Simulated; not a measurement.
in.yaml

```yaml
crystal:
  periodic: [false, false, false]
  atoms:
    - {symbol: Ge, position_ang: [0.000000, 0.000000, 0.000000]}
    - {symbol: Li, position_ang: [0.000000, 0.000000, 2.497400]}
basis:
  gaussian: {orbitals: aug-cc-pVDZ}
magnetization: {spin_polarized: false, initial_magnetization: 1}
correlation: {method: ccsdt_q, electrons: outside_noble_gas}
```

```sh
$ dft run in.yaml --threads 1 --pin off --events-out ev --progress --plain --max-ram 2393MiB
```

Log:

```
999 factors; integrals over basis functions are off by at most 1.7e-7 eV
mean field evaluation 1: about -56673.7733 eV, gradient 4.0e0 eV
mean field evaluation 2: about -56673.7816 eV, gradient 4.0e0 eV
mean field evaluation 4: about -56673.9704 eV, gradient 4.5e-1 eV
mean field evaluation 8: about -56673.9763 eV, gradient 6.1e-3 eV
mean field evaluation 16: about -56673.9624 eV, gradient 2.5e-1 eV
mean field evaluation 32: about -56669.2771 eV, gradient 2.1e-1 eV
mean field evaluation 64: about -56673.9720 eV, gradient 2.7e-1 eV
mean field evaluation 96: about -56671.8132 eV, gradient 8.2e0 eV
mean field evaluation 128: about -56673.2187 eV, gradient 2.9e-2 eV
mean field evaluation 160: about -56659.3490 eV, gradient 1.3e1 eV
...
mean field -56673.97629747 eV, -2082.7302139311 hartree, gradient 2.3e-6 eV, S^2 0.750000; 15 other end points of the search recorded, 0 dependent functions left out
...
determinant -56673.97629747 eV, -2082.7302139311 hartree, with singles and doubles -56676.36314353 eV, -2082.8179289061 hartree
determinant -56673.21867128 eV, -2082.7023716822 hartree, with singles and doubles -56675.62571272 eV, -2082.7908288235 hartree
determinant -56672.39519088 eV, -2082.6721093355 hartree, with singles and doubles -56674.62743563 eV, -2082.7541428174 hartree
determinant -56672.15176737 eV, -2082.6631636867 hartree, with singles and doubles -56674.31184108 eV, -2082.7425449314 hartree
determinant -56670.72429504 eV, -2082.6107050460 hartree, with singles and doubles -56673.06647395 eV, -2082.6967785334 hartree
determinant -56669.27958130 eV, -2082.5576127954 hartree, with singles and doubles -56671.48339895 eV, -2082.6386016002 hartree
unrestricted determinant -56674.56510334 eV, -2082.7518521478 hartree, S^2 1.6759
15 core orbitals not correlated: weight in the atoms' cores, before any rotation towards them, 1.000 or more for the frozen orbitals, at most 0.000 for the correlated occupied ones
reference -56673.97629747 eV, -2082.7302139311 hartree; 3, 2 occupied and 41, 42 virtual orbitals, 999 factors
second order -1.75612531 eV of doubles, -0.04832389 eV of singles
...
cycle  18  -2.49386037 eV  change   -6.9e-7 eV  update   1.8e-5
cycle  19  -2.49387092 eV  change   -1.1e-5 eV  update   1.1e-5
cycle  20  -2.49387591 eV  change   -5.0e-6 eV  update   7.3e-6
cycle  21  -2.49387649 eV  change   -5.8e-7 eV  update   4.4e-6
cycle  22  -2.49387543 eV  change    1.1e-6 eV  update   2.8e-6
cycle  23  -2.49387559 eV  change   -1.7e-7 eV  update   2.2e-6
cycle  24  -2.49387672 eV  change   -1.1e-6 eV  update   1.5e-6
cycle  25  -2.49387826 eV  change   -1.5e-6 eV  update   1.2e-6
cycle  26  -2.49387914 eV  change   -8.8e-7 eV  update   1.0e-6
cycle  27  -2.49387944 eV  change   -3.0e-7 eV  update   5.2e-7
perturbative correction -0.00611557 eV, -0.0002247431 hartree
Total energy: -56676.47629248 eV, -2082.8220870532 hartree
```

For the same geometry and basis full CI lies 1.5 meV lower.

Ran on 1 thread of Arm Neoverse V2, shared host: 31 s wall, 0.27 GiB peak host memory.
